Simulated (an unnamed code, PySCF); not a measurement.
Molecule: sum formula SiH2S2Cl, charge 0, multiplicity 2. It need not be the lowest isomer of its formula. SMILES: S[Si](Cl)S
Coordinates optimised at B3LYP-D3(BJ)/def2-TZVP (unnamed code):
```
Si
Cl 1 2.0877
S 1 2.1459 2 110.22
H 3 1.3445 1 93.53 2 36.04
S 1 2.1460 2 113.55 4 -132.70
H 5 1.3449 1 94.09 2 -74.67
```
Charge 0, spin multiplicity 2.


Property: enthalpy of formation at 298 K (from the atomisation energy, B3LYP-D3(BJ)/def2-TZVP harmonic zero-point and thermal terms from PySCF, and the atoms' enthalpies of formation in the G2/97 table, which holds older values for B and Si; no spin-orbit terms, and no core term in the frozen-core levels), in kcal/mol. Valence correlation only, unless marked. UHF or UKS for open shells. Spin-orbit coupling is left out. Non-relativistic. The coupled-cluster limit lacks core correlation, which all-electron functionals hold. CBS(X,Y): correlation extrapolated as X^-3; Hartree-Fock from the larger set.

```csv
level,program,enthalpy of formation at 298 K (kcal/mol),minus last row
HF/STO-3G,unnamed code,32.2,66.4
PBE-D4/def2-TZVPD,unnamed code + dftd4,-43.9,-9.7
PBE0/6-31G*,unnamed code,-14.1,20.1
PBE0-D3(BJ)/def2-TZVPD,unnamed code + dftd3,-36.0,-1.8
PBE0/def2-QZVPP,unnamed code,-31.5,2.7
BHLYP/def2-TZVPD,unnamed code,-8.5,25.7
r2SCANh/def2-TZVPD,unnamed code,-36.0,-1.8
r2SCAN0-D4/def2-TZVPD,unnamed code + dftd4,-32.1,2.1
HSE06-D3(BJ)/def2-TZVPD,unnamed code + dftd3,-36.1,-1.9
B2PLYP-D4/def2-TZVPD,unnamed code + dftd4,-24.0,10.2
PBE-QIDH/def2-TZVPD,unnamed code,-28.9,5.3
MP2/STO-3G,unnamed code,-11.8,22.4
MP2/cc-pV(T+d)Z,unnamed code,-24.2,10.0
CCSD/6-31G,unnamed code,123.7,157.9
CCSD/cc-pV(Q+d)Z,unnamed code,-14.7,19.5
"CCSD/CBS(cc-pV(T+d)Z,cc-pV(Q+d)Z)",unnamed code,-22.5,11.7
CCSD(T)/6-31G,unnamed code,121.0,155.2
CCSD(T)/6-31G*,unnamed code,34.1,68.3
CCSD(T)/cc-pV(D+d)Z,unnamed code,17.0,51.2
CCSD(T)/cc-pV(T+d)Z,unnamed code,-13.3,20.9
"CCSD(T)/CBS(cc-pV(T+d)Z,cc-pV(Q+d)Z)",unnamed code,-34.2,0.0
```
